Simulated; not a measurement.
Computed with an electronic-structure code.

C4H5F (`C=C1CC1F`) at its PBE0-D4/def2-TZVP geometry, where that method's forces vanish. Total charge 0; spin multiplicity 1.

```tsv
atom	x (Å)	y (Å)	z (Å)
C1	-0.847	1.138	0.919
C2	-0.152	0.247	0.247
C3	0.199	-1.159	0.012
C4	0.730	-0.050	-0.867
F5	0.252	0.048	-2.143
H6	-0.831	2.186	0.639
H7	-1.463	0.854	1.765
H8	-0.573	-1.791	-0.418
H9	0.898	-1.673	0.665
H10	1.785	0.200	-0.820
```

For each bond, give half the difference of the two atoms' forces along it (eV/Å; positive pushes the atoms apart) under PBE-D4, r2SCAN-D4, B3LYP-D4, ωB97M-V in def2-TZVPP. (Best estimate.)

The calculation gave: 
| bond | length (Å) | PBE-D4 | r2SCAN-D4 | B3LYP-D4 | ωB97M-V |
| --- | --- | --- | --- | --- | --- |
| C1–C2 | 1.314 | 0.28 | 0.15 | 0.00 | -0.14 |
| C1–H6 | 1.085 | 0.03 | -0.05 | -0.07 | -0.06 |
| C1–H7 | 1.085 | 0.02 | -0.06 | -0.06 | -0.06 |
| C2–C3 | 1.468 | 0.01 | 0.04 | 0.19 | 0.33 |
| C2–C4 | 1.452 | -0.09 | -0.09 | 0.04 | 0.21 |
| C3–C4 | 1.511 | 0.11 | 0.08 | 0.17 | 0.24 |
| C3–H8 | 1.086 | 0.07 | -0.06 | -0.12 | -0.16 |
| C3–H9 | 1.086 | 0.04 | -0.05 | -0.11 | -0.17 |
| C4–F5 | 1.365 | 0.52 | 0.36 | 0.39 | 0.22 |
| C4–H10 | 1.086 | 0.01 | -0.12 | -0.21 | -0.24 |

B3LYP here is the variant with VWN-RPA as its local correlation; programs differ in this.

Wall-clock times of runs on this molecule (10 atoms): PBE0-D4/def2-TZVPP single point, 3.8 s; PBE-D4/def2-TZVPP single point, 4.1 s; r2SCAN-D4/def2-TZVPP single point, 7 s; B97M-V/def2-TZVPP single point, 11 s; PBE0-D4/def2-TZVP relaxation, 51 s; PBE0-D4/def2-TZVP vibrational analysis, 4.7 min. They ran on 2 threads of Intel Xeon Platinum 8259CL. The hosts were shared, so the times are rough. The program was a development build.
